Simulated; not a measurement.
Input (r2SCAN0/def2-TZVPD):

Input:
```yaml
crystal:
  periodic: [false, false, false]
  atoms:
    - {symbol: C, position_ang: [-1.18435373, 0.16935220, 0.19993842]}
    - {symbol: C, position_ang: [0.30797163, 0.19384436, 0.42277407]}
    - {symbol: F, position_ang: [0.96245726, -0.39075444, -0.66767914]}
    - {symbol: H, position_ang: [-1.54195153, -0.85550142, 0.09361523]}
    - {symbol: H, position_ang: [-1.69398739, 0.62584095, 1.05159404]}
    - {symbol: H, position_ang: [-1.44953683, 0.72679353, -0.69919608]}
    - {symbol: H, position_ang: [0.59445859, -0.37365740, 1.31119492]}
    - {symbol: H, position_ang: [0.68719436, 1.21413485, 0.51562919]}
basis:
  gaussian:
    orbitals: def2-TZVPD
hamiltonian:
  xc: {name: r2SCAN0}
output: {forces: true}
```

End of the output:

```
integrals: 0.05 GiB planned
800 factors; their error is unknown
0.30 GiB of the device are held for the grids
0.65 GiB of device memory are held for the factors and their scratch space
mean field: 0.56 GiB planned
mean field evaluation 1: about -4867.2508 eV, gradient 4.4e1 eV
mean field evaluation 2: about -4867.5364 eV, gradient 4.2e1 eV
mean field evaluation 4: about -4871.4426 eV, gradient 9.1e-1 eV
mean field evaluation 8: about -4871.4359 eV, gradient 4.0e-2 eV
mean field evaluation 16: about -4871.4359 eV, gradient 4.6e-5 eV
mean field -4871.43593614 eV, -179.0219686754 hartree, gradient 4.6e-5 eV, S^2 0.000000; 0 other end points of the search recorded, 0 dependent functions left out
the calculation of the forces begins
reference -4871.43594742 eV, -179.0219690896 hartree; 13, 13 occupied and 146, 146 virtual orbitals, 800 factors
Total energy: -4871.43594742 eV, -179.0219690896 hartree
Atom 0 at    -1.184354     0.169352     0.199938 Å, force     0.127129    -0.015424    -0.015964 eV/Å
Atom 1 at     0.307972     0.193844     0.422774 Å, force     0.028495    -0.144699    -0.285469 eV/Å
Atom 2 at     0.962457    -0.390754    -0.667679 Å, force    -0.288223     0.236234     0.437880 eV/Å
Atom 3 at    -1.541952    -0.855501     0.093615 Å, force     0.056658     0.122099     0.015182 eV/Å
Atom 4 at    -1.693987     0.625841     1.051594 Å, force     0.085518    -0.056349    -0.102494 eV/Å
Atom 5 at    -1.449537     0.726794    -0.699196 Å, force     0.045689    -0.065712     0.109285 eV/Å
Atom 6 at     0.594459    -0.373657     1.311195 Å, force    -0.022360     0.052214    -0.124449 eV/Å
Atom 7 at     0.687194     1.214135     0.515629 Å, force    -0.032906    -0.128362    -0.033971 eV/Å
Dipole moment:    -0.236229     0.164923     0.301617 e Å
```
